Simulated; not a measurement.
A first try at a scan of the bond length of OP (charge -1), using the DFT code, driven from Python.

`op.py`
```python
'''Potential curve of OP(-) along one bond.'''

import dft as az
from ase.data import atomic_masses, atomic_numbers
import numpy as np

BASIS = 'cc-pVDZ'
FUNCTIONAL = 'r2scan'
NET_CHARGE = -1


def main() -> None:
    mol = (
        az.Crystal.molecule()
        .atom('P', (0.0, 0.0, 0.0))
        .atom('O', (0.0, 0.0, 1.765))
    )

    symbols = [site.symbol for site in mol.cartesian_sites]
    start = np.array([site.position_ang for site in mol.cartesian_sites])
    axis = (start[1] - start[0]) / np.linalg.norm(start[1] - start[0])
    moving = [1]
    lengths, energies = [1.553, 1.624, 1.694, 1.765, 1.836, 1.906, 1.977, 2.083], []
    for length in lengths:
        xyz = start.copy()
        xyz[moving] += (length - np.linalg.norm(start[1] - start[0])) * axis
        point = az.Crystal.molecule()
        for symbol, place in zip(symbols, xyz):
            point = point.atom(symbol, place.tolist())
        model = (
            point.calculation()
            .basis(gaussian=BASIS)
            .functional(FUNCTIONAL)
            .charge(NET_CHARGE)
            .spin('collinear', total=2)
        )
        r = model.run(threads=1, backend='cpu').report
        energies.append(r['free_energy'])
        print(f'r = {length:6.3f} A  E = {energies[-1]:.5f} eV  <S^2> = {abs(r["mean_field"]["state"]["spin_squared"]):.3f}')

    # quartic fit about the minimum
    fit = np.polynomial.Polynomial.fit(lengths, np.array(energies) - min(energies), 4).convert()
    roots = [r.real for r in fit.deriv().roots() if abs(r.imag) < 1e-9 and fit.deriv(2)(r.real) > 0]
    r_e = min(roots, key=lambda r: abs(r - lengths[int(np.argmin(energies))]))
    print(f'minimum of the fit at {r_e:.4f} A, force constant {fit.deriv(2)(r_e):.2f} eV/A^2')
    m1, m2 = (atomic_masses[atomic_numbers[s]] for s in symbols)
    mu = m1 * m2 / (m1 + m2)
    print(f'harmonic wavenumber {521.4709 * np.sqrt(fit.deriv(2)(r_e) / mu):.0f} 1/cm, rotational constant {16.857629 / (mu * r_e ** 2):.4f} 1/cm')


if __name__ == '__main__':
    main()
```

```console
$ python op.py
Traceback (most recent call last):
  File "op.py", line 52, in <module>
    main()
    ~~~~^^
  File "op.py", line 38, in main
    energies.append(r['free_energy'])
                    ~^^^^^^^^^^^^^^^
KeyError: 'free_energy'
$ echo $?
1
```

What is wrong, and how is it mended?

The fault: the report has no such key (the free energy stands under free_energy_ev). The correction:

The script, `op.py`:
```python
'''Potential curve of OP(-) along one bond.'''

import dft as az
from ase.data import atomic_masses, atomic_numbers
import numpy as np

BASIS = 'cc-pVDZ'
FUNCTIONAL = 'r2scan'
NET_CHARGE = -1


def main() -> None:
    mol = (
        az.Crystal.molecule()
        .atom('P', (0.0, 0.0, 0.0))
        .atom('O', (0.0, 0.0, 1.765))
    )

    symbols = [site.symbol for site in mol.cartesian_sites]
    start = np.array([site.position_ang for site in mol.cartesian_sites])
    axis = (start[1] - start[0]) / np.linalg.norm(start[1] - start[0])
    moving = [1]
    lengths, energies = [1.553, 1.624, 1.694, 1.765, 1.836, 1.906, 1.977, 2.083], []
    for length in lengths:
        xyz = start.copy()
        xyz[moving] += (length - np.linalg.norm(start[1] - start[0])) * axis
        point = az.Crystal.molecule()
        for symbol, place in zip(symbols, xyz):
            point = point.atom(symbol, place.tolist())
        model = (
            point.calculation()
            .basis(gaussian=BASIS)
            .functional(FUNCTIONAL)
            .charge(NET_CHARGE)
            .spin('collinear', total=2)
        )
        r = model.run(threads=1, backend='cpu').report
        energies.append(r['free_energy_ev'])
        print(f'r = {length:6.3f} A  E = {energies[-1]:.5f} eV  <S^2> = {abs(r["mean_field"]["state"]["spin_squared"]):.3f}')

    # quartic fit about the minimum
    fit = np.polynomial.Polynomial.fit(lengths, np.array(energies) - min(energies), 4).convert()
    roots = [r.real for r in fit.deriv().roots() if abs(r.imag) < 1e-9 and fit.deriv(2)(r.real) > 0]
    r_e = min(roots, key=lambda r: abs(r - lengths[int(np.argmin(energies))]))
    print(f'minimum of the fit at {r_e:.4f} A, force constant {fit.deriv(2)(r_e):.2f} eV/A^2')
    m1, m2 = (atomic_masses[atomic_numbers[s]] for s in symbols)
    mu = m1 * m2 / (m1 + m2)
    print(f'harmonic wavenumber {521.4709 * np.sqrt(fit.deriv(2)(r_e) / mu):.0f} 1/cm, rotational constant {16.857629 / (mu * r_e ** 2):.4f} 1/cm')


if __name__ == '__main__':
    main()
```

The mended script runs so:

```console
$ python op.py
r =  1.553 A  E = -11333.30812 eV  <S^2> = 2.007
r =  1.624 A  E = -11333.33532 eV  <S^2> = 2.007
r =  1.694 A  E = -11333.20237 eV  <S^2> = 2.008
r =  1.765 A  E = -11332.95992 eV  <S^2> = 2.008
r =  1.836 A  E = -11332.64804 eV  <S^2> = 2.008
r =  1.906 A  E = -11332.29975 eV  <S^2> = 2.008
r =  1.977 A  E = -11331.92473 eV  <S^2> = 2.009
r =  2.083 A  E = -11331.35356 eV  <S^2> = 2.010
minimum of the fit at 1.5975 A, force constant 35.60 eV/A^2
harmonic wavenumber 958 1/cm, rotational constant 0.6261 1/cm
```

Reading the output:
- Total energies depend on the basis set; only differences at equal settings carry meaning.
- The basis set is modest, and single-reference methods fail as a bond breaks.
- The species is open-shell (spin multiplicity 3).
- The spin state was assumed, and another may lie lower.
- Anions want diffuse functions, which this basis lacks.
- Run time: 9.6 s on 1 thread of Arm Neoverse V2, on a shared host, peak memory 0.17 GiB.

(Lines on the test bed's own set-up are left out of the output.)
